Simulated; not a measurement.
Input (CCSD(T)/STO-3G):

Input:
```yaml
crystal:
  periodic: [false, false, false]
  atoms:
    - {symbol: C, position_ang: [0.01044234, -0.73326621, 0.74046999]}
    - {symbol: C, position_ang: [-0.15364340, 0.65046493, 0.77255556]}
    - {symbol: C, position_ang: [0.15544107, -0.77669827, -0.64508207]}
    - {symbol: C, position_ang: [-0.01056125, 0.74161569, -0.74890149]}
    - {symbol: H, position_ang: [0.02128176, -1.49441527, 1.50909674]}
    - {symbol: H, position_ang: [-0.31709518, 1.38230009, 1.54857521]}
    - {symbol: H, position_ang: [0.31959054, -1.55752538, -1.37162848]}
    - {symbol: H, position_ang: [0.86224415, 1.29066649, -1.11134566]}
    - {symbol: H, position_ang: [-0.89609388, 1.08627730, -1.28894976]}
basis:
  gaussian:
    orbitals: STO-3G
magnetization: {spin_polarized: true, initial_magnetization: 1}
correlation: {method: ccsd_t, electrons: outside_noble_gas}
```

Output:

```
Functional definition: HF
integrals: 0.00 GiB planned
348 factors; integrals over basis functions are off by at most 3.5e-5 eV
mean field: 0.06 GiB planned
mean field evaluation 1: about -4145.8145 eV, gradient 1.0e1 eV
mean field evaluation 2: about -4145.9823 eV, gradient 1.0e1 eV
mean field evaluation 4: about -4147.4721 eV, gradient 2.8e0 eV
mean field evaluation 8: about -4147.7951 eV, gradient 5.7e-2 eV
mean field evaluation 16: about -4146.9326 eV, gradient 4.4e0 eV
mean field evaluation 32: about -4146.0092 eV, gradient 1.0e0 eV
mean field evaluation 64: about -4146.0276 eV, gradient 1.2e0 eV
mean field -4147.78879701 eV, -152.4284268179 hartree, gradient 3.0e-6 eV, S^2 1.093606; 0 other end points of the search recorded, 0 dependent functions left out
4 core orbitals not correlated
reference -4147.78879701 eV, -152.4284268179 hartree; 11, 10 occupied and 10, 11 virtual orbitals, 348 factors
second order -4.78949589 eV of doubles, -0.00000000 eV of singles
coupled cluster: 0.06 GiB planned
cycle   1  -5.80218104 eV  change    -1.0e0 eV  update   9.3e-2
cycle   2  -6.50255936 eV  change   -7.0e-1 eV  update   5.5e-2
cycle   3  -6.69055460 eV  change   -1.9e-1 eV  update   2.9e-2
cycle   4  -6.74693527 eV  change   -5.6e-2 eV  update   1.3e-2
cycle   5  -6.75785182 eV  change   -1.1e-2 eV  update   4.6e-3
cycle   6  -6.75921401 eV  change   -1.4e-3 eV  update   1.5e-3
cycle   7  -6.76071817 eV  change   -1.5e-3 eV  update   3.9e-4
cycle   8  -6.76103885 eV  change   -3.2e-4 eV  update   1.5e-4
cycle   9  -6.76088062 eV  change    1.6e-4 eV  update   5.3e-5
cycle  10  -6.76088896 eV  change   -8.3e-6 eV  update   1.7e-5
coupled cluster: 0.06 GiB planned
perturbative correction -0.08314751 eV, -0.0030556147 hartree
Total energy: -4154.63283348 eV, -152.6799405193 hartree
```

It need not be the lowest isomer of its formula.

The determinant is spin-contaminated: <S^2> is 1.09 against 0.75 for a pure state.
